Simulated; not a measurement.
## Which isomer of C2HOS gives these data?

These gas-phase data were calculated for one isomer of C2HOS at PBE0-D3(BJ)/def2-SVP (harmonic, unscaled wavenumbers; equilibrium rotational constants with average atomic masses):

```
rotational constants            : 31.12, 3.355, 3.028 GHz
all wavenumbers above 1500 cm⁻¹ : 3175, 2271
```

Candidates:

(1) `O=C=[C]S`, a doublet
(2) `O=C[C]=S`, a doublet
(3) `O=C=C[S]`, a doublet

Q: Assign the data to one candidate and say why.

A: Candidate (3). No mode falls between 2500 and 2800 cm⁻¹, where the S–H stretch of (1) would stand. The band at 2271 cm⁻¹ lies where the C=C=X stretch is expected; (2) has no mode between 1950 and 2350 cm⁻¹.

The same quantities for all candidates:

```
     rotational constants (GHz)  wavenumbers above 1500 cm⁻¹  E above the lowest, PBE0-D3(BJ)/def2-SVP (kcal/mol)
(1)         156.9, 2.567, 2.525             2591, 2259, 1526                                                 19.3
(2)          58.6, 2.837, 2.706             2955, 1645, 1597                                                 20.9
(3)         31.12, 3.355, 3.028                   3175, 2271                                                  0.0
```

Each candidate is one conformer. Open shells are spin-unrestricted. Programs: an electronic-structure code.

Time and hardware: 6 timed runs behind this (inputs of 5 atoms) needed 25 to 44 s of wall time each (median 28 s), on one thread of Arm Neoverse V2. Launch command: `dft run input.yaml --threads 1 --pin off --max-ram 2610MiB --events-out events.jsonl --progress --plain --runs-dir runs`. The hosts were shared, and the program was a development build.
